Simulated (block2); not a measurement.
# DMRG/ANO-RCC-MB run of BHF (SMILES [BH]F)

What is the energy change on altering one bond length of BHF at DMRG/ANO-RCC-MB? 

The calculation is run with block2 0.5.4.

## 1. Starting point

The species is BHF (3 atoms), meant as a doublet with charge 0. SMILES: `[BH]F`. Geometry: relaxed at GFN2-xTB.

Bond lengths: B1–F2 1.307 Å, B1–H3 1.175 Å. Angles: F2–B1–H3 117.7°.

## 2. A single-point energy at DMRG/ANO-RCC-MB

Input file make_fcidump.py:

```python
from pyscf import ao2mo, cc, dft, gto, mcscf, mp, scf
from pyscf.tools import fcidump

geom = "mol.xyz"
mol = gto.M(
    atom=geom,
    basis="ano-rcc-mb",
    charge=0,
    spin=1,
    verbose=3,
)
print("basis functions          = %d" % (mol.nao))
mf = scf.ROHF(mol)
mf.conv_tol = 1e-10
mf.max_cycle = 200
mf.kernel()
if not mf.converged:
    mf = mf.newton().run(mf.mo_coeff, mf.mo_occ)
print("reference energy         = %.10f" % (mf.e_tot))
# MP2, CCSD and CCSD(T) with the same frozen core
ref = scf.UHF(mol).run(mf.make_rdm1(), conv_tol=1e-10)
pt = mp.MP2(ref, frozen=2).run()
mycc = cc.CCSD(ref, frozen=2)
mycc.max_cycle = 150
mycc.kernel()
print("MP2 total energy         = %.10f" % (pt.e_tot))
if mycc.converged:
    print(f"CCSD total energy        = {mycc.e_tot:.10f}")
    print("E(CCSD(T))               = %.10f" % (mycc.e_tot + mycc.ccsd_t()))
# a few density functionals on the same geometry and basis
ks = dft.UKS(mol, xc="camb3lyp").set(conv_tol=1e-9, verbose=3).run(mf.make_rdm1())
if ks.converged:
    print("E(CAM-B3LYP)             = %.8f" % (ks.e_tot))
ks = dft.UKS(mol, xc="lda,vwn5").set(conv_tol=1e-9, verbose=3).run(mf.make_rdm1())
if ks.converged:
    print(f"E(SVWN5)                 = {ks.e_tot:.8f}")
ks = dft.UKS(mol, xc="b3lyp").set(conv_tol=1e-9, verbose=3).run(mf.make_rdm1())
if ks.converged:
    print("E(B3LYP)                 = %.8f" % (ks.e_tot))
ks = dft.UKS(mol, xc="wb97x").set(conv_tol=1e-9, verbose=3).run(mf.make_rdm1())
if ks.converged:
    print("E(wB97X)                 = %.8f" % (ks.e_tot))
ks = dft.UKS(mol, xc="hse06").set(conv_tol=1e-9, verbose=3).run(mf.make_rdm1())
if ks.converged:
    print(f"E(HSE06)                 = {ks.e_tot:.8f}")
# CCSD natural orbitals
occ_no, mo = mcscf.addons.make_natural_orbitals(cc.CCSD(mf.to_uhf(), frozen=2).run())
mf.mo_coeff = mo
# write the integrals of the correlated orbitals
cas = mcscf.CASCI(mf, 9, 11)
h1, ecore = cas.get_h1eff()
fcidump.from_integrals("FCIDUMP", h1, cas.get_h2eff(), 9, 11, nuc=ecore, ms=1)
# FCI check
ci = mcscf.CASCI(mf, 9, (6, 5))
ci.fix_spin_(ss=0.75)
ci.fcisolver.conv_tol = 1e-10
ci.fcisolver.max_cycle = 200
ci.kernel()
print(f"exact diagonalisation    = {ci.e_tot:.10f}")
```

Input file input.conf:

```
sym c1
orbitals FCIDUMP
nelec 11
spin 1
irrep 1
schedule
0 50 1E-09 1E-04
3 75 1E-09 1E-04
7 100 1E-09 1E-05
11 100 1E-10 0.0
end
maxiter 17
sweep_tol 1E-07
fiedler
mem 1g
num_thrds 1
prefix ./tmp
outputlevel 1
onepdm
```

Started as:

```bash
$ python make_fcidump.py && block2main input.conf
```

Log:

```text
$ python make_fcidump.py
basis functions          = 11
converged SCF energy = -124.5929911379
reference energy         = -124.5929911379
converged SCF energy = -124.593295647208  <S^2> = 0.75145497  2S+1 = 2.0014544
E(UMP2) = -124.635089155258  E_corr = -0.0417935080506173
E(SCS-UMP2) = -124.636480532206  E_corr = -0.0431848849980821
E(UCCSD) = -124.6456950473274  E_corr = -0.05239940011976525
MP2 total energy         = -124.6350891553
CCSD total energy        = -124.6456950473
UCCSD(T) correction = -0.00335149894614094
E(CCSD(T))               = -124.6490465463
converged SCF energy = -125.138152457146  <S^2> = 0.75054814  2S+1 = 2.0005481
E(CAM-B3LYP)             = -125.13815246
converged SCF energy = -124.24080710122  <S^2> = 0.75080856  2S+1 = 2.0008084
E(SVWN5)                 = -124.24080710
converged SCF energy = -125.18472691676  <S^2> = 0.75052059  2S+1 = 2.0005205
E(B3LYP)                 = -125.18472692
converged SCF energy = -125.148606731632  <S^2> = 0.75068867  2S+1 = 2.0006886
E(wB97X)                 = -125.14860673
converged SCF energy = -125.056300331055  <S^2> = 0.7508435  2S+1 = 2.0008433
E(HSE06)                 = -125.05630033
E(UCCSD) = -124.6456855596654  E_corr = -0.05269442176574535
CASCI E = -124.649342681069  E(CI) = -38.7903850423756  S^2 = 0.7500000
exact diagonalisation    = -124.6493426811

$ block2main input.conf

********************************** INPUT START **********************************
sym                                                             c1
orbitals                                                   FCIDUMP
nelec                                                           11
spin                                                             1
irrep                                                            1
maxiter                                                         17
sweep_tol                                                    1E-07
fiedler
mem                                                             1g
num_thrds                                                        1
prefix                                                       ./tmp
outputlevel                                                      1
onepdm
schedule                  Sweep   0-   2 : Mmps =    50 Noise =    0.0001 DavTol =     1e-09
                          Sweep   3-   6 : Mmps =    75 Noise =    0.0001 DavTol =     1e-09
                          Sweep   7-  10 : Mmps =   100 Noise =     1e-05 DavTol =     1e-09
                          Sweep  11-  16 : Mmps =   100 Noise =         0 DavTol =     1e-10
********************************** INPUT END   **********************************

SPIN ADAPTED - REAL DOMAIN - DOUBLE PREC
qc mpo type =  QCTypes.Conventional
 UseMainStack = 0 MinDiskUsage = 1 MinMemUsage = 0 IBuf = 0 OBuf = 0
 FPCompression: prec = 1.00e-16 chunk = 1024
 IMain = 0 B / 66.8 MB DMain = 0 B / 343 MB ISeco = 0 B / 28.6 MB DSeco = 0 B / 515 MB
 OpenMP = 1 TBB = 0 BLIS = 0 MKL = GNU 2024.0.2 SeqType = Tasked AlignType = None MKLIntLen = 4
 THREADING = 2 layers : Global | Operator BatchedGEMM
 NUMBER : Global = 1 Operator = 1 Quanta = 0 MKL = 1
 COMPLEX = 1 SINGLE-PREC = 1 KSYMM = 0
using fiedler reorder =  [8 5 4 7 2 6 1 0 3]
read integral finished 0.008756119000281615
integral sym error =            0
MinMPOMemUsage =  False
MPS =  CCRRRRRRR 0 2 < N=11 S=1/2 PG=0 >
GS INIT MPS BOND DIMS =       1     3    10    35    57    58    56    15     4     1
pre-mpo memory usage =  168 MB
build mpo start ...
build mpo finished ... Tread = 0.000 Twrite = 0.000 T = 0.004
simpl mpo start ...
simpl mpo finished ... Tread = 0.000 Twrite = 0.000 T = 0.010
GS MPO BOND DIMS =      14    21    32    47    47    32    21    14     1
build 1pdm mpo 0.050065307000295434
build identity mpo 0.05097989800015057
memory usage =  173 MB
para mpo finished 0.051530814999750874
env init finished 0.08501138400060881

Sweep =    0 | Direction =  forward | Bond dimension =   50 | Noise =  1.00e-04 | Dav threshold =  1.00e-09
Time elapsed =      0.505 | E =    -124.6453628638 | DW = 2.23702e-06

Sweep =    1 | Direction = backward | Bond dimension =   50 | Noise =  1.00e-04 | Dav threshold =  1.00e-09
Time elapsed =      0.867 | E =    -124.6493405132 | DE = -3.98e-03 | DW = 2.53669e-06

Sweep =    2 | Direction =  forward | Bond dimension =   50 | Noise =  1.00e-04 | Dav threshold =  1.00e-09
Time elapsed =      1.198 | E =    -124.6493405137 | DE = -4.23e-10 | DW = 7.93898e-06

Sweep =    3 | Direction = backward | Bond dimension =   75 | Noise =  1.00e-04 | Dav threshold =  1.00e-09
Time elapsed =      1.592 | E =    -124.6493425947 | DE = -2.08e-06 | DW = 5.31087e-07

Sweep =    4 | Direction =  forward | Bond dimension =   75 | Noise =  1.00e-04 | Dav threshold =  1.00e-09
Time elapsed =      1.965 | E =    -124.6493425948 | DE = -3.16e-11 | DW = 8.36898e-07

Sweep =    5 | Direction = backward | Bond dimension =   75 | Noise =  1.00e-04 | Dav threshold =  1.00e-09
Time elapsed =      2.301 | E =    -124.6493426561 | DE = -6.13e-08 | DW = 5.31139e-07

Sweep =    6 | Direction =  forward | Bond dimension =   75 | Noise =  1.00e-04 | Dav threshold =  1.00e-09
Time elapsed =      2.645 | E =    -124.6493426561 | DE = -7.89e-11 | DW = 8.37547e-07

Sweep =    7 | Direction = backward | Bond dimension =  100 | Noise =  1.00e-05 | Dav threshold =  1.00e-09
Time elapsed =      3.017 | E =    -124.6493426793 | DE = -2.32e-08 | DW = 2.65466e-08

Sweep =    8 | Direction =  forward | Bond dimension =  100 | Noise =  1.00e-05 | Dav threshold =  1.00e-09
Time elapsed =      3.403 | E =    -124.6493426793 | DE = -2.89e-11 | DW = 1.44445e-08

Sweep =    9 | Direction = backward | Bond dimension =  100 | Noise =  1.00e-05 | Dav threshold =  1.00e-09
Time elapsed =      3.842 | E =    -124.6493426809 | DE = -1.56e-09 | DW = 2.65539e-08

Sweep =   10 | Direction =  forward | Bond dimension =  100 | Noise =  1.00e-05 | Dav threshold =  1.00e-09
Time elapsed =      4.170 | E =    -124.6493426809 | DE = 3.71e-11 | DW = 1.44454e-08

Sweep =   11 | Direction = backward | Bond dimension =  100 | Noise =  0.00e+00 | Dav threshold =  1.00e-10
Time elapsed =      4.510 | E =    -124.6493426810 | DE = -1.66e-10 | DW = 1.63419e-09

Final canonical form =  CRRRRRRRR 0
DMRG Energy = -124.649342681023114
npdm string = ['(C+D)0']

Build NPDM MPO | Nsites =     9 | Nmaxops =  2 | SymbolFree = T | Cutoff = 0.00e+00
 Site =     0 /     9 .. L =        4 R =        1 M =            0 Tmid = 0.000 T = 0.000
 Site =     1 /     9 .. L =        4 R =       17 M =           17 Tmid = 0.000 T = 0.000
 Site =     2 /     9 .. L =        4 R =       15 M =           15 Tmid = 0.000 T = 0.000
 Site =     3 /     9 .. L =        4 R =       13 M =           13 Tmid = 0.000 T = 0.000
 Site =     4 /     9 .. L =        4 R =       11 M =           11 Tmid = 0.000 T = 0.000
 Site =     5 /     9 .. L =        4 R =        9 M =            9 Tmid = 0.000 T = 0.000
 Site =     6 /     9 .. L =        4 R =        7 M =            7 Tmid = 0.000 T = 0.000
 Site =     7 /     9 .. L =        4 R =        5 M =            5 Tmid = 0.000 T = 0.000
 Site =     8 /     9 .. L =        1 R =        4 M =            4 Tmid = 0.000 T = 0.000
Ttotal =      0.000

Expectation | Direction =  forward | BRA bond dimension =  100 | KET bond dimension =  100
Time elapsed =      0.088
NPDM Sorting | Nsites =     9 | Nmaxops =  2 | DotSite = 2 | SymbolFree = T | Compressed = T | LowMem = F | Mem = 648 B
Ttotal =      0.000

DMRG OCC =   1.999 1.992 1.983 1.976 1.976 1.003 0.033 0.022 0.016
```

It took 29 s on 1 thread of Intel Xeon at 2.50GHz (Skylake/Cascade Lake), shared host; peak memory 0.18 GiB.

## 3. The distorted shape: a single-point energy at DMRG/ANO-RCC-MB

Input file prepare.py:

```python
from pyscf import ao2mo, cc, dft, gto, mcscf, mp, scf
from pyscf.tools import fcidump

mol = gto.M(atom=[
    ("B", (-0.358676, 0.353479, -0.169798)),
    ("F", (0.606784, 0.989559, 0.440362)),
    ("H", (-0.270980, -0.992100, -0.249720)),
], basis="ano-rcc-mb", spin=1, verbose=3)
print("basis functions                = %d" % (mol.nao))
mf = scf.ROHF(mol)
mf.conv_tol = 1e-10
mf.max_cycle = 200
mf.kernel()
if not mf.converged:
    mf = mf.newton().run(mf.mo_coeff, mf.mo_occ)
print("SCF energy                     = %.10f" % (mf.e_tot))
# single-reference ladder for comparison
ref = scf.UHF(mol).run(mf.make_rdm1(), conv_tol=1e-10)
pt = mp.MP2(ref, frozen=2).run()
mycc = cc.CCSD(ref, frozen=2)
mycc.max_cycle = 150
mycc.kernel()
print(f"MP2 total energy               = {pt.e_tot:.10f}")
if mycc.converged:
    print(f"E(CCSD)                        = {mycc.e_tot:.10f}")
    print("E(CCSD(T))                     = %.10f" % (mycc.e_tot + mycc.ccsd_t()))
# a few density functionals on the same geometry and basis
ks = dft.UKS(mol, xc="camb3lyp").set(conv_tol=1e-9, verbose=3).run(mf.make_rdm1())
if ks.converged:
    print(f"E(CAM-B3LYP)                   = {ks.e_tot:.8f}")
ks = dft.UKS(mol, xc="lda,vwn5").set(conv_tol=1e-9, verbose=3).run(mf.make_rdm1())
if ks.converged:
    print("E(SVWN5)                       = %.8f" % (ks.e_tot))
ks = dft.UKS(mol, xc="b3lyp").set(conv_tol=1e-9, verbose=3).run(mf.make_rdm1())
if ks.converged:
    print(f"E(B3LYP)                       = {ks.e_tot:.8f}")
ks = dft.UKS(mol, xc="wb97x").set(conv_tol=1e-9, verbose=3).run(mf.make_rdm1())
if ks.converged:
    print("E(wB97X)                       = %.8f" % (ks.e_tot))
ks = dft.UKS(mol, xc="hse06").set(conv_tol=1e-9, verbose=3).run(mf.make_rdm1())
if ks.converged:
    print(f"E(HSE06)                       = {ks.e_tot:.8f}")
# write the integrals of the correlated orbitals
cas = mcscf.CASCI(mf, 9, 11)
h1, ecore = cas.get_h1eff()
fcidump.from_integrals("FCIDUMP", h1, cas.get_h2eff(), 9, 11, nuc=ecore, ms=1)
# FCI check
ci = mcscf.CASCI(mf, 9, (6, 5))
ci.fix_spin_(ss=0.75)
ci.fcisolver.conv_tol = 1e-10
ci.fcisolver.max_cycle = 200
ci.kernel()
print("exact diagonalisation          = %.10f" % (ci.e_tot))
```

Input file dmrg.conf:

```
sym c1
orbitals FCIDUMP
nelec 11
spin 1
irrep 1
occ 2 2 2 2 2 1 0 0 0
cbias 0.3
schedule
0 25 1E-07 1E-03
2 50 1E-07 1E-04
5 75 1E-07 1E-04
8 100 1E-07 1E-05
12 100 1E-08 0.0
end
maxiter 18
sweep_tol 1E-06
noreorder
mem 1g
num_thrds 1
prefix ./tmp
outputlevel 1
onepdm
```

Started as:

```bash
$ python prepare.py && block2main dmrg.conf
```

Log:

```text
$ python prepare.py
basis functions                = 11
converged SCF energy = -124.595761610301
SCF energy                     = -124.5957616103
converged SCF energy = -124.596237330711  <S^2> = 0.75241874  2S+1 = 2.0024173
E(UMP2) = -124.640234276178  E_corr = -0.0439969454669056
E(SCS-UMP2) = -124.642010678428  E_corr = -0.0457733477168843
E(UCCSD) = -124.6529266469092  E_corr = -0.05668931619851605
MP2 total energy               = -124.6402342762
E(CCSD)                        = -124.6529266469
UCCSD(T) correction = -0.00349898686365407
E(CCSD(T))                     = -124.6564256338
converged SCF energy = -125.142884801995  <S^2> = 0.75106664  2S+1 = 2.0010664
E(CAM-B3LYP)                   = -125.14288480
converged SCF energy = -124.246856040342  <S^2> = 0.75079739  2S+1 = 2.0007972
E(SVWN5)                       = -124.24685604
converged SCF energy = -125.190117202455  <S^2> = 0.75093851  2S+1 = 2.0009383
E(B3LYP)                       = -125.19011720
converged SCF energy = -125.153811765113  <S^2> = 0.75088182  2S+1 = 2.0008816
E(wB97X)                       = -125.15381177
converged SCF energy = -125.061596157083  <S^2> = 0.7511734  2S+1 = 2.0011731
E(HSE06)                       = -125.06159616
CASCI E = -124.656768454158  E(CI) = -38.5067396612683  S^2 = 0.7500000
exact diagonalisation          = -124.6567684542

$ block2main dmrg.conf

[... 33 lines left out ...]
integral sym error =            0
[... 36 lines left out ...]
Sweep =    7 | Direction = backward | Bond dimension =   75 | Noise =  1.00e-04 | Dav threshold =  1.00e-07
Time elapsed =      2.144 | E =    -124.6567616691 | DE = -6.52e-07 | DW = 2.54950e-05

Sweep =    8 | Direction =  forward | Bond dimension =  100 | Noise =  1.00e-05 | Dav threshold =  1.00e-07
Time elapsed =      2.464 | E =    -124.6567680972 | DE = -6.43e-06 | DW = 1.60642e-06

Sweep =    9 | Direction = backward | Bond dimension =  100 | Noise =  1.00e-05 | Dav threshold =  1.00e-07
Time elapsed =      2.795 | E =    -124.6567681074 | DE = -1.02e-08 | DW = 2.38624e-06

Sweep =   10 | Direction =  forward | Bond dimension =  100 | Noise =  1.00e-05 | Dav threshold =  1.00e-07
Time elapsed =      3.172 | E =    -124.6567682885 | DE = -1.81e-07 | DW = 1.63002e-06

Sweep =   11 | Direction = backward | Bond dimension =  100 | Noise =  1.00e-05 | Dav threshold =  1.00e-07
Time elapsed =      3.530 | E =    -124.6567682897 | DE = -1.18e-09 | DW = 2.39186e-06

Sweep =   12 | Direction =  forward | Bond dimension =  100 | Noise =  0.00e+00 | Dav threshold =  1.00e-08
Time elapsed =      3.910 | E =    -124.6567682903 | DE = -5.68e-10 | DW = 1.61763e-06

Final canonical form =  LLLLLLLLC 7
DMRG Energy = -124.656768290268900
npdm string = ['(C+D)0']

Build NPDM MPO | Nsites =     9 | Nmaxops =  2 | SymbolFree = T | Cutoff = 0.00e+00
 Site =     0 /     9 .. L =        4 R =        1 M =            0 Tmid = 0.000 T = 0.000
 Site =     1 /     9 .. L =        4 R =       17 M =           17 Tmid = 0.000 T = 0.000
 Site =     2 /     9 .. L =        4 R =       15 M =           15 Tmid = 0.000 T = 0.000
 Site =     3 /     9 .. L =        4 R =       13 M =           13 Tmid = 0.000 T = 0.000
 Site =     4 /     9 .. L =        4 R =       11 M =           11 Tmid = 0.000 T = 0.000
 Site =     5 /     9 .. L =        4 R =        9 M =            9 Tmid = 0.000 T = 0.000
 Site =     6 /     9 .. L =        4 R =        7 M =            7 Tmid = 0.000 T = 0.000
 Site =     7 /     9 .. L =        4 R =        5 M =            5 Tmid = 0.000 T = 0.000
 Site =     8 /     9 .. L =        1 R =        4 M =            4 Tmid = 0.000 T = 0.000
Ttotal =      0.000

Expectation | Direction = backward | BRA bond dimension =  100 | KET bond dimension =  100
Time elapsed =      0.087
NPDM Sorting | Nsites =     9 | Nmaxops =  2 | DotSite = 2 | SymbolFree = T | Compressed = T | LowMem = F | Mem = 648 B
Ttotal =      0.000

DMRG OCC =   1.995 1.987 1.990 1.974 1.965 1.003 0.037 0.030 0.020
```

Wall time 28 s (1 thread of Intel Xeon at 2.50GHz (Skylake/Cascade Lake), shared host); peak memory 0.2 GiB.

## 4. Outcome

At DMRG/ANO-RCC-MB, 2 core orbitals frozen:

| quantity | value |
| --- | --- |
| run 1, DMRG/ANO-RCC-MB: total energy | -124.64934 Eh |
| distorted shape: total energy | -124.65677 Eh |
| energy change with the B1–H3 bond stretched from 1.175 to 1.351 Å | -0.202 eV |

**Reading.** With the B1–H3 bond stretched from 1.175 to 1.351 Å the energy falls by 0.20 eV (19.5 kJ/mol). The first shape isn't relaxed at this level, so the change isn't measured from a minimum. The minimal basis adds a large error of its own. The basis (run 1, DMRG/ANO-RCC-MB) was made for a relativistic Hamiltonian, but the run is non-relativistic. The basis (distorted shape) was made for a relativistic Hamiltonian, but the run is non-relativistic.
